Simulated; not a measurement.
Program: an electronic-structure code.

Input file:

```yaml
crystal:
  periodic: [false, false, false]
  atoms:
    - { symbol: "N", position_ang: [-1.101167, 0.721703, -0.907867] }
    - { symbol: C, position_ang: [-0.478144, -0.28136, -0.261107] }
    - { symbol: O, position_ang: [0.858174, -0.163998, -0.552653] }
    - { symbol: S, position_ang: [-0.979683, -1.508277, 0.683171] }
    - { symbol: H, position_ang: [-2.149391, 0.731611, -0.667696] }
    - { symbol: H, position_ang: [-0.676063, 1.335523, -1.656798] }
    - { symbol: H, position_ang: [1.430037, -0.656971, 0.163928] }
basis:
  gaussian: { orbitals: def2-SVP }
hamiltonian:
  xc: pbe
  dispersion: d4
md:
  timestep: 0.25
  n_steps: 25
  ensemble: nvt_langevin
  temperature: 30000.0
  initial_velocities: maxwell_boltzmann
  seed: 525766
  friction: 0.001
scf:
  lower_state_search: "off"
```

Command:

```bash
$ dft run input.yaml --threads 1 --pin off --max-ram 2048MiB --backend cpu --events-out ev --progress --plain --runs-dir out
```

Problem. What happens when this is run, and what is wrong with the input?

Solution. The starting temperature is far beyond what bonds survive. The program accepted the input, but its numbers aren't properties of this system. All steps were run.

```
md step     0: t =     0.00 fs  T = 25714.3 K  F+E_penalty+E_count = -15441.71731154 eV  E_kin = 23.266800 eV  (19 SCF iters)
[... lines left out ...]
Total energy: -15434.19464398 eV, -567.1961914933 hartree
Atom 0 at    -1.406951     0.848444    -0.789355 Å, force     1.626599     4.352306     0.132280 eV/Å
Atom 1 at    -0.559591    -0.057247     0.342009 Å, force     1.460938     0.927291    -6.149629 eV/Å
Atom 2 at     1.061494    -0.316158    -0.629864 Å, force    -1.360584    -1.350077     1.714468 eV/Å
Atom 3 at    -0.896227    -1.599176     0.453978 Å, force    -2.172072    -1.400135     2.295416 eV/Å
Atom 4 at    -1.928173     2.207428    -0.852845 Å, force     0.583780    -3.708190     1.739079 eV/Å
Atom 5 at    -0.657237     1.548919    -1.244604 Å, force    -0.269311    -2.555004     0.638979 eV/Å
Atom 6 at     1.038821    -1.410290    -0.491753 Å, force     0.130650     3.733809    -0.370594 eV/Å
Dipole moment:    -0.214245     0.228563    -0.056082 e Å
```

Cost: the PBE-D4/def2-SVP dynamics run behind this (7 atoms in its input) needed 30 s of wall time on one thread of Arm Neoverse V1, with a peak memory of 0.1 GiB. The host was shared, and the program was a development build.
